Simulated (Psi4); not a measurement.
**One shape, several levels: triplet C3H7Cl**

Wanted: a comparison of 3 runs (U-revPBE/6-31G*, UBLYP/6-31G*, UPBE/6-31G*) of triplet C3H7Cl. 

The calculation is run with Psi4 1.11.

1 further run of the same task is left out (set aside as unsound or not needed).

## 1. The structure to begin with

C3H7Cl has 11 atoms, charge 0, and is taken as a triplet. SMILES of the parent species: `CCCCl`. The shape is that of a PBE0-D4/def2-TZVP optimisation. This is one conformer, not always the lowest. That shape belongs to the parent species and isn't relaxed for this state.

Bond lengths: C1–C2 1.517 Å, C2–C3 1.511 Å, C3–Cl4 1.790 Å, C1–H5 1.091 Å, C1–H6 1.092 Å, C1–H7 1.094 Å, C2–H8 1.094 Å, C2–H9 1.097 Å, C3–H10 1.089 Å, C3–H11 1.091 Å. Some angles: C1–C2–C3 114.0°, C2–C3–Cl4 112.2°, C1–C2–H8 110.4°, C1–C2–H9 109.9°, C3–C2–H8 109.0°, C3–C2–H9 106.7°, C2–C1–H5 111.0°, C2–C1–H6 111.0°, C2–C1–H7 111.1°, C2–C3–H10 111.6°.

## 2. Energy and gradient at U-revPBE/6-31G(d) (spherical functions) (run 1)

input.in reads:

```
memory 1600 mb

molecule system {
  0 3
  C
  C 1 R2
  C 2 R3 1 A3
  Cl 3 R4 2 A4 1 D4
  H 1 R5 2 A5 3 D5
  H 1 R6 5 A6 2 D6
  H 1 R7 5 A7 6 D7
  H 2 R8 3 A8 4 D8
  H 2 R9 8 A9 3 D9
  H 3 R10 2 A10 8 D10
  H 3 R11 10 A11 2 D11

  R2 = 1.517307
  R3 = 1.511415
  A3 = 113.96846
  R4 = 1.789729
  A4 = 112.21251
  D4 = -64.72474
  R5 = 1.091392
  A5 = 110.99165
  D5 = 61.10374
  R6 = 1.091651
  A6 = 108.0186
  D6 = -121.8458
  R7 = 1.09362
  A7 = 107.83681
  D7 = -116.28149
  R8 = 1.094
  A8 = 108.95899
  D8 = 59.07326
  R9 = 1.096773
  A9 = 106.53416
  D9 = -114.79865
  R10 = 1.089194
  A10 = 111.57483
  D10 = -59.80275
  R11 = 1.090758
  A11 = 108.92529
  D11 = 123.58477
  symmetry c1
  no_reorient
  no_com
}

set globals {
  reference            uks
  puream               true
  e_convergence        1e-09
  d_convergence        1e-08
  scf_type             pk
  dft_radial_points    99
  dft_spherical_points 590
  maxiter              200
}

e_tot, wfn = gradient('revpbe/6-31G*', return_wfn=True)
oeprop(wfn, 'LOWDIN_CHARGES', 'DIPOLE', 'QUADRUPOLE')
```

Launch:

```sh
$ psi4 -i input.in -o input.out -n 1
```

input.out:

```text
[...]
  Running in c1 symmetry.
[...]
  Nuclear repulsion =  163.291938555033170
[...]
  Multiplicity = 3
[...]
  Nalpha       = 22
  Nbeta        = 20
[...]
    Number of basis functions: 74
[...]
   @UKS iter   1:  -577.85966814024118    2.91386e-01   1.25404e-02 ADIIS/DIIS
[...]
   @UKS iter  18:  -578.33976198461619   -4.54747e-13   8.74713e-09 DIIS
[...]
   @S^2 Observed:                2.002281510E+00
[...]
    Orbital Energies [Eh]
    ---------------------
    Alpha Occupied:
       1A   -100.708803     2A     -9.898118     3A     -9.889924
       4A     -9.887211     5A     -9.206245     6A     -7.029756
       7A     -7.018676     8A     -7.011493     9A     -0.807230
      10A     -0.702218    11A     -0.613538    12A     -0.527022
      13A     -0.426340    14A     -0.415182    15A     -0.379044
      16A     -0.363483    17A     -0.328817    18A     -0.317569
      19A     -0.296622    20A     -0.295135    21A     -0.271830
      22A     -0.006437
    Alpha Virtual:
      23A      0.073582    24A      0.106844    25A      0.116134
[...]
  @UKS Final Energy:  -578.33976198461619
   => Energetics <=
    Nuclear Repulsion Energy =            163.2919385550331697
    One-Electron Energy =               -1117.3306034221031950
    Two-Electron Energy =                 422.7710849142782763
    DFT Exchange-Correlation Energy =     -47.0721820318244824
    Empirical Dispersion Energy =           0.0000000000000000
    VV10 Nonlocal Energy =                  0.0000000000000000
    Total Energy =                       -578.3397619846161888
[...]
  -Total Gradient:
     Atom            X                  Y                   Z
    ------   -----------------  -----------------  -----------------
       1       -0.001820055140    -0.002395746214     0.005553908288
       2       -0.014014379094     0.003504665459    -0.012040312530
       3       -0.095917069139    -0.085935416421    -0.010612949995
       4        0.130335434832     0.082079371852     0.028778639270
       5        0.007546606880     0.004103985029     0.003482674213
       6        0.000196351158    -0.007102251166     0.003848929154
       7       -0.006420558595     0.003558193771     0.002963332037
       8        0.009866571494    -0.005458188772    -0.002424062165
       9       -0.004864243265    -0.011000064509     0.001206067973
      10       -0.008175146945     0.006596383788    -0.019127674711
      11       -0.016736236424     0.012052546192    -0.001628972527
[...]
```

Wall time 50 s (1 thread of Intel Xeon Platinum 8375C at 2.90GHz (Ice Lake), shared host); peak memory 0.87 GiB.

## 3. Energy and forces at UBLYP/6-31G(d) (spherical functions) (run 2)

input.inp reads:

```
memory 1.6 GB

molecule geom {
  0 3
  C
  C 1 R2
  C 2 R3 1 A3
  Cl 3 R4 2 A4 1 D4
  H 1 R5 2 A5 3 D5
  H 1 R6 5 A6 2 D6
  H 1 R7 5 A7 6 D7
  H 2 R8 3 A8 4 D8
  H 2 R9 8 A9 3 D9
  H 3 R10 2 A10 8 D10
  H 3 R11 10 A11 2 D11

  R2 = 1.517307
  R3 = 1.511415
  A3 = 113.96846
  R4 = 1.789729
  A4 = 112.21251
  D4 = -64.72474
  R5 = 1.091392
  A5 = 110.99165
  D5 = 61.10374
  R6 = 1.091651
  A6 = 108.0186
  D6 = -121.8458
  R7 = 1.09362
  A7 = 107.83681
  D7 = -116.28149
  R8 = 1.094
  A8 = 108.95899
  D8 = 59.07326
  R9 = 1.096773
  A9 = 106.53416
  D9 = -114.79865
  R10 = 1.089194
  A10 = 111.57483
  D10 = -59.80275
  R11 = 1.090758
  A11 = 108.92529
  D11 = 123.58477
  symmetry c1
}

set reference uks
set puream true
set e_convergence 1e-09
set d_convergence 1e-08
set scf_type pk
set dft_radial_points 99
set dft_spherical_points 590
set maxiter 200

e_tot, wfn = gradient("blyp/6-31G*", return_wfn=True)
oeprop(wfn, "QUADRUPOLE", "WIBERG_LOWDIN_INDICES", "DIPOLE", title="BLYP")
```

Launch:

```sh
$ psi4 input.inp input.out -n 1
```

input.out:

```text
[...]
  Running in c1 symmetry.
[...]
  Nuclear repulsion =  163.291938555033170
[...]
  Multiplicity = 3
[...]
  Nalpha       = 22
  Nbeta        = 20
[...]
    Number of basis functions: 74
[...]
   @UKS iter   1:  -577.81532039746560    3.47635e-01   1.35046e-02 DIIS/ADIIS
[...]
   @UKS iter  18:  -578.37354379663032   -1.59162e-12   8.57305e-09 DIIS
[...]
   @S^2 Observed:                2.002080742E+00
[...]
    Orbital Energies [Eh]
    ---------------------
    Alpha Occupied:
       1A   -100.761776     2A     -9.912118     3A     -9.905933
       4A     -9.900274     5A     -9.201277     6A     -7.038414
       7A     -7.027702     8A     -7.020827     9A     -0.797358
      10A     -0.692705    11A     -0.605291    12A     -0.520066
      13A     -0.420355    14A     -0.409048    15A     -0.372646
      16A     -0.357481    17A     -0.322589    18A     -0.312355
      19A     -0.292688    20A     -0.291280    21A     -0.266375
      22A     -0.001014
    Alpha Virtual:
      23A      0.070334    24A      0.105804    25A      0.112418
[...]
  @UKS Final Energy:  -578.37354379663032
   => Energetics <=
    Nuclear Repulsion Energy =            163.2919385550331697
    One-Electron Energy =               -1117.3336515678674914
    Two-Electron Energy =                 422.7809498747309362
    DFT Exchange-Correlation Energy =     -47.1127806585269440
    Empirical Dispersion Energy =           0.0000000000000000
    VV10 Nonlocal Energy =                  0.0000000000000000
    Total Energy =                       -578.3735437966303152
[...]
  -Total Gradient:
     Atom            X                  Y                   Z
    ------   -----------------  -----------------  -----------------
       1       -0.001975860398    -0.002446401732     0.007892443825
       2       -0.014009103017     0.001667419975    -0.014835573498
       3       -0.100216899756    -0.086820931445    -0.009876275104
       4        0.134252920395     0.084137626710     0.029552295987
       5        0.006955002504     0.003970836957     0.003079244753
       6        0.000179221452    -0.006378785683     0.003578466993
       7       -0.005793477026     0.003303828816     0.002796070074
       8        0.009349463161    -0.005187942797    -0.002115222951
       9       -0.003947917371    -0.010687256262     0.001633799380
      10       -0.008232761360     0.006429136386    -0.019410856222
      11       -0.016564159134     0.012018870710    -0.002299947897
[...]
```

It took 46 s on 1 thread of Intel Xeon Platinum 8375C at 2.90GHz (Ice Lake), shared host; peak memory 0.87 GiB.

## 4. Energy and forces at UPBE/6-31G(d) (spherical functions) (run 3)

job.py reads:

```python
import psi4

psi4.set_memory('1600 MB')
psi4.set_num_threads(1)
psi4.core.set_output_file('psi4.out', False)

m = psi4.geometry("""
0 3
C     -0.811400     1.004000     0.042600
C     -0.136300    -0.246800     0.573600
C      0.973200    -0.768100    -0.310500
Cl     0.367700    -1.319700    -1.901800
H     -1.275800     0.816000    -0.927000
H     -1.588000     1.349300     0.727700
H     -0.090500     1.816700    -0.083200
H     -0.872100    -1.041800     0.726600
H      0.310900    -0.042500     1.554000
H      1.471500    -1.627200     0.136700
H      1.716000     0.003200    -0.518100
symmetry c1
""")

psi4.set_options({
    'basis': '6-31G*',
    'reference': 'uks',
    'puream': True,
    'e_convergence': 1e-09,
    'd_convergence': 1e-08,
    'scf_type': 'pk',
    'dft_radial_points': 99,
    'dft_spherical_points': 590,
    'maxiter': 200,
})

e_tot, wfn = psi4.gradient("PBE", return_wfn=True)
psi4.oeprop(wfn, "QUADRUPOLE", "WIBERG_LOWDIN_INDICES", "DIPOLE")
print('gradient / Eh bohr^-1')
print(e_tot.np.round(6))
print(f'energy = {wfn.energy():.10f} Eh')
```

Launch:

```sh
$ python job.py
```

psi4.out:

```text
[...]
  Running in c1 symmetry.
[...]
  Nuclear repulsion =  163.291933760511938
[...]
  Multiplicity = 3
[...]
  Nalpha       = 22
  Nbeta        = 20
[...]
    Number of basis functions: 74
[...]
   @UKS iter   1:  -577.59089805374811    3.32523e-01   1.29357e-02 ADIIS/DIIS
[...]
   @UKS iter  18:  -578.09998429865323   -1.93268e-12   8.57719e-09 DIIS
[...]
   @S^2 Observed:                2.002069321E+00
[...]
    Orbital Energies [Eh]
    ---------------------
    Alpha Occupied:
       1A   -100.694023     2A     -9.887369     3A     -9.878865
       4A     -9.877252     5A     -9.203739     6A     -7.032824
       7A     -7.021888     8A     -7.014768     9A     -0.807067
      10A     -0.702148    11A     -0.613512    12A     -0.527305
      13A     -0.427837    14A     -0.416585    15A     -0.380366
      16A     -0.364387    17A     -0.329683    18A     -0.318336
      19A     -0.297310    20A     -0.295878    21A     -0.272740
      22A     -0.007355
    Alpha Virtual:
      23A      0.068987    24A      0.103542    25A      0.112114
[...]
  @UKS Final Energy:  -578.09998429865323
   => Energetics <=
    Nuclear Repulsion Energy =            163.2919337605119381
    One-Electron Energy =               -1117.3325865998742756
    Two-Electron Energy =                 422.7608092480732580
    DFT Exchange-Correlation Energy =     -46.8201407073640894
    Empirical Dispersion Energy =           0.0000000000000000
    VV10 Nonlocal Energy =                  0.0000000000000000
    Total Energy =                       -578.0999842986532258
[...]
  -Total Gradient:
     Atom            X                  Y                   Z
    ------   -----------------  -----------------  -----------------
       1        0.001248704722    -0.003157838566    -0.001790373686
       2       -0.017718219080     0.000688009465    -0.005391435893
       3       -0.012065082463    -0.046487751685    -0.118689096999
       4        0.048355134525     0.048961819977     0.135396794036
       5        0.003643428583     0.001831039170     0.008092920639
       6        0.005731895182    -0.002869381083    -0.003880302619
       7       -0.004989466063    -0.005511092562     0.000637670316
       8        0.008494439411     0.007353249058     0.000095549395
       9        0.004024922048    -0.003751177454    -0.009972978657
      10       -0.017884472695     0.010957462380    -0.005252473076
      11       -0.018845976483    -0.008015754230     0.000754954667
[...]
```

Standard output:

```text
gradient / Eh bohr^-1
[[ 1.24900e-03 -3.15800e-03 -1.79000e-03]
 [-1.77180e-02  6.88000e-04 -5.39100e-03]
 [-1.20650e-02 -4.64880e-02 -1.18689e-01]
 [ 4.83550e-02  4.89620e-02  1.35397e-01]
 [ 3.64300e-03  1.83100e-03  8.09300e-03]
 [ 5.73200e-03 -2.86900e-03 -3.88000e-03]
 [-4.98900e-03 -5.51100e-03  6.38000e-04]
 [ 8.49400e-03  7.35300e-03  9.60000e-05]
 [ 4.02500e-03 -3.75100e-03 -9.97300e-03]
 [-1.78840e-02  1.09570e-02 -5.25200e-03]
 [-1.88460e-02 -8.01600e-03  7.55000e-04]]
energy = -578.0999842987 Eh
```

It took 50 s on 1 thread of Intel Xeon Platinum 8375C at 2.90GHz (Ice Lake), shared host; peak memory 0.88 GiB.

## 5. All runs side by side

```
run                                  level  energy (Eh)  dipole moment (D)  HOMO energy (eV)   ⟨S²⟩  wall time
  1  U-revPBE/6-31G* (spherical functions)  -578.339762               1.32             -0.18  2.002       50 s
  2     UBLYP/6-31G* (spherical functions)  -578.373544               1.31             -0.03  2.002       46 s
  3      UPBE/6-31G* (spherical functions)  -578.099984               1.37             -0.20  2.002       50 s
```

## 6. What came out

```
                                 quantity          value
                      run 3: total energy  -578.09998 Eh
                     run 3: dipole moment         1.37 D
run 3: HOMO energy (highest over α and β)       -0.20 eV
                              run 3: ⟨S²⟩          2.002
          run 3: largest force on an atom     7.810 eV/Å
```

**Reading.** The dipole moment (its size) runs from 1.31 D (UBLYP/6-31G*) to 1.37 D (UPBE/6-31G*). Totals of different functionals can't be ranked against each other. All runs together took 2.4 min, the longest 50 s.
